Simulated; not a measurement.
Which method gave which barrier?

Saddle point of C$_{4}$H$_{10}$FO (charge -1), closed shell ([C₃H₇F ([CH3][CH]([CH3])[F]) + CH₃O ([CH3][O])]⁻ → [C₄H₁₀O ([CH3][O][CH]([CH3])[CH3]) + F]⁻; bonds formed: C2–O5; bonds broken: F1–C2), PBE0-D4/def2-TZVPD structure:

F1  (-1.013, 0.104, 2.576)
C2  (-0.041, 0.085, 0.966)
C3  (-0.871, 1.133, 0.299)
C4  (-0.340, -1.354, 0.707)
O5  (1.470, 0.195, -0.373)
C6  (1.194, 0.131, -1.693)
H7  (0.785, 0.366, 1.586)
H8  (-0.384, 2.108, 0.362)
H9  (-1.843, 1.186, 0.794)
H10  (-1.020, 0.895, -0.758)
H11  (0.293, -1.993, 1.323)
H12  (-1.382, -1.556, 0.965)
H13  (-0.172, -1.604, -0.344)
H14  (0.430, -0.643, -1.972)
H15  (0.807, 1.081, -2.140)
H16  (2.088, -0.134, -2.300)
(Å)

Program: an electronic-structure code. Basis: def2-TZVPPD, with def2-QZVPPD for the basis limit. Cores are frozen in the correlated methods. B3LYP uses VWN-RPA correlation. Extrapolation: Hartree–Fock as exp(−7.88 √X), correlation as X^−2.97. Four methods, as single points on the PBE0-D4 structures, gave these electronic barriers from the start structure: 15.33, 17.90, 20.93, 29.88 kcal/mol.

(1) The methods were, in alphabetical order, B3LYP-D4, HF, MP2, PBE-D4. Which gave which? (A judgement: the text doesn't fix the answer.)

T1 diagnostic: at most 0.019.

## Answers

(1) Computed: PBE-D4 15.33; B3LYP-D4 17.90; MP2 20.93; HF 29.88 kcal/mol. For comparison, CCSD(T) at an estimated basis limit (MP2 extrapolated from triple and quadruple zeta, plus CCSD(T) − MP2 in triple zeta) gives 20.02 kcal/mol.

Labels in which every atom is bracketed show which atoms are joined, not bond orders.

For scale, one of the runs: CCSD(T)/def2-TZVPPD, 398 basis functions, launched by `dft run in.yaml --threads 2 --pin off --events-out ev --progress --plain --max-ram 20480MiB --backend cuda --devices 0, --max-vram 18GiB`. The run took 18 s on 2 CPU threads and a share of one NVIDIA H100 (shared host), with 0.92 GiB of host memory at its peak.
